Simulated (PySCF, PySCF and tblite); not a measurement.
One step of a conformer study of C₄H₁₀O, numbered as in [CH3:1][CH2:2][CH2:3][CH2:4][OH:5]: PBE0-D3(BJ)/def2-SVP geometry optimisation from a GFN2-xTB Hessian, gas phase in PySCF; conformer with 180°, 178°, 60°.

Torsions listed: C1–C2–C3–C4, C2–C3–C4–O5, C3–C4–O5–H5. Of a mirror pair one member is shown.

Input:

```
{"job": {"kind": "geom", "xc": "PBE0", "basis": "def2-SVP", "d3": "d3bj", "grid": 1, "maxiter": 40}, "charge": 0, "multiplicity": 1}
C     -2.147586    -0.085299    -0.048580
C     -0.736771    -0.609509    -0.287057
C      0.322151     0.422503     0.090058
C      1.739207    -0.102974    -0.141272
O      2.732146     0.849765     0.158207
H     -2.884620    -0.836677    -0.321269
H     -2.289649     0.169332     0.999479
H     -2.329164     0.806210    -0.644508
H     -0.620370    -0.875355    -1.339682
H     -0.581430    -1.516465     0.301960
H      0.182484     1.329332    -0.502223
H      0.207678     0.691750     1.144709
H      1.895834    -1.018590     0.449406
H      1.883028    -0.348587    -1.196064
H      2.622649     1.132555     1.073075
```

Launched as:

```sh
OMP_NUM_THREADS=1 python ens_run.py task.json out
```

Output (atoms count from 0 there):

```
step      E/eV     max force
  0     -6346.35824   1.0421
  1     -6346.39650   0.2029
  2     -6346.39748   0.0200
```

It took 14 s on 1 thread of Arm Neoverse V2, shared host (rough), peak memory 0.48 GiB, launched as `OMP_NUM_THREADS=1 python ens_run.py task.json out`.
